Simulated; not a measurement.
Ga₂S₃ (Cc, No. 9), treated with PBE-D4 (plane waves, PAW).

Settings: plane-wave cutoff 500 eV, scalar-relativistic PAW data made under PBE.

Computed at the level's own relaxed cell.

**Question.** What does this level give for the volume per atom?

**Answer.** 
- volume per atom = 21.10 Å³/atom

Static lattice: no zero-point or thermal effects.

Cost on a shared machine: roughly 5 core-minutes.
